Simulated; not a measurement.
Input (CCSD(T)/aug-cc-pVDZ):

Input:
```yaml
crystal:
  periodic: [false, false, false]
  atoms:
    - {symbol: O, position_ang: [1.15064415, 0.27323898, 0.38198658]}
    - {symbol: C, position_ang: [0.02389777, 0.31049500, -0.18794480]}
    - {symbol: H, position_ang: [-0.18242979, 1.19605197, -0.85698703]}
    - {symbol: C, position_ang: [-1.03824297, -0.56806862, -0.13806164]}
    - {symbol: H, position_ang: [-0.99655321, -1.47240569, 0.46326975]}
    - {symbol: H, position_ang: [-1.94009899, -0.36411639, -0.70613676]}
basis:
  gaussian:
    orbitals: aug-cc-pVDZ
total_charge: -1
magnetization: {spin_polarized: false}
correlation: {method: ccsd_t, electrons: outside_noble_gas}
output: {forces: true}
```

Output:

```
Functional definition: HF
integrals: 0.12 GiB planned
948 factors; integrals over basis functions are off by at most 7.7e-4 eV
mean field: 0.22 GiB planned
mean field evaluation 1: about -4143.4542 eV, gradient 2.4e1 eV
mean field evaluation 2: about -4143.4550 eV, gradient 2.4e1 eV
mean field evaluation 4: about -4145.0786 eV, gradient 3.1e0 eV
mean field evaluation 8: about -4145.1124 eV, gradient 1.1e-3 eV
mean field evaluation 16: about -4145.1107 eV, gradient 2.8e-1 eV
mean field -4145.11237756 eV, -152.3300702174 hartree, gradient 1.2e-6 eV, S^2 0.000000; 0 other end points of the search recorded, 0 dependent functions left out
3 core orbitals not correlated
reference -4145.11237756 eV, -152.3300702174 hartree; 9, 9 occupied and 84, 84 virtual orbitals, 948 factors
densities: 0.53 GiB planned
second order -13.52456935 eV of doubles, -0.00000000 eV of singles
coupled cluster: 0.37 GiB planned
cycle   1  -13.50651248 eV  change    1.8e-2 eV  update   1.1e-1
cycle   2  -13.88333308 eV  change   -3.8e-1 eV  update   3.9e-2
cycle   3  -14.00392580 eV  change   -1.2e-1 eV  update   2.3e-2
cycle   4  -14.01063774 eV  change   -6.7e-3 eV  update   7.6e-3
cycle   5  -14.00473001 eV  change    5.9e-3 eV  update   4.5e-3
cycle   6  -14.00424028 eV  change    4.9e-4 eV  update   1.9e-3
cycle   7  -14.00470371 eV  change   -4.6e-4 eV  update   1.1e-3
cycle   8  -14.00457012 eV  change    1.3e-4 eV  update   5.8e-4
cycle   9  -14.00441897 eV  change    1.5e-4 eV  update   2.3e-4
cycle  10  -14.00458728 eV  change   -1.7e-4 eV  update   1.1e-4
cycle  11  -14.00454327 eV  change    4.4e-5 eV  update   4.9e-5
cycle  12  -14.00451136 eV  change    3.2e-5 eV  update   1.7e-5
cycle  13  -14.00451572 eV  change   -4.4e-6 eV  update   9.0e-6
cycle  14  -14.00451240 eV  change    3.3e-6 eV  update   4.5e-6
perturbative correction -0.57187440 eV, -0.0210159967 hartree
the calculation of the forces begins
Total energy: -4159.68876437 eV, -152.8657425523 hartree
Atom 0 at     1.150644     0.273239     0.381987 Å, force     1.244733    -0.086827     0.658959 eV/Å
Atom 1 at     0.023898     0.310495    -0.187945 Å, force    -0.319876     0.696050    -0.602287 eV/Å
Atom 2 at    -0.182430     1.196052    -0.856987 Å, force    -0.037311     0.214824    -0.156126 eV/Å
Atom 3 at    -1.038243    -0.568069    -0.138062 Å, force    -0.495048    -0.514950     0.091022 eV/Å
Atom 4 at    -0.996553    -1.472406     0.463270 Å, force     0.017720    -0.435801     0.288634 eV/Å
Atom 5 at    -1.940099    -0.364116    -0.706137 Å, force    -0.410218     0.126704    -0.280201 eV/Å
Dipole moment:    -0.253901     0.047352    -0.153462 e Å
```
